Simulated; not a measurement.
**Strength of the C–C bond: C4H8O → C3H5 + CH3O**

Species: C4H8O `C=CCCO`, singlet; C3H5 `[CH2]C=C`, doublet; CH3O `[CH2]O`, doublet. 

Shapes, held fixed at every level: PBE0-D4/def2-TZVP. Flexible molecules stand in one conformer, not always the lowest. Programs: an electronic-structure code. Electronic energies: no zero-point or thermal term.

```json
{"level": "HF/def2-TZVPP", "kind": "Hartree–Fock", "ΔE (kJ/mol)": "+183.1", "core time (sum over the molecules)": "–"}
{"level": "r2SCAN-D4/def2-TZVPP", "kind": "meta-GGA", "ΔE (kJ/mol)": "+280.0", "core time (sum over the molecules)": "33 s"}
{"level": "B3LYP-D4/def2-TZVPP", "kind": "global hybrid", "ΔE (kJ/mol)": "+290.7", "core time (sum over the molecules)": "27 s"}
{"level": "PBE0-D4/def2-TZVPP", "kind": "global hybrid", "ΔE (kJ/mol)": "+305.8", "core time (sum over the molecules)": "18 s"}
{"level": "wB97M-V/def2-TZVPP", "kind": "range-separated hybrid", "ΔE (kJ/mol)": "+321.1", "core time (sum over the molecules)": "73 s"}
{"level": "wB97X-V/def2-TZVPP", "kind": "range-separated hybrid", "ΔE (kJ/mol)": "+319.3", "core time (sum over the molecules)": "51 s"}
{"level": "B2PLYP/def2-TZVPP", "kind": "double hybrid", "ΔE (kJ/mol)": "+300.3", "core time (sum over the molecules)": "35 s"}
```

B2PLYP/def2-TZVPP gives ΔE = +300.3 kJ/mol; the levels span +183.1 to +321.1. The median of the levels is +300.3. Hartree–Fock misses the correlation of the pair that is broken and comes out low. No measured value is set beside it here. Spin contamination: C3H5 (⟨S²⟩ up to 0.95). Open shells run unrestricted unless RO is named. Core time is wall time times threads, on shared x86 and Arm servers, and rough.

Cost: 23 timed runs behind this (inputs of 5 to 13 atoms) took 1.1 s to 3.7 min of wall time each (median 4.6 s), on 2 to 4 threads of Arm Neoverse V1 (where recorded). Of these: PBE0-D4/def2-TZVPP single point (3 runs, 5 to 13 atoms), 1.1 to 2.8 s each on 2 to 4 threads; PBE0-D4/def2-TZVP vibrational analysis (2 runs, 5 to 8 atoms), 20 to 70 s each on 2 threads. The times give a sense of scale, and aren't a controlled comparison. Some hosts were shared, so the times are rough. The program was a development build.
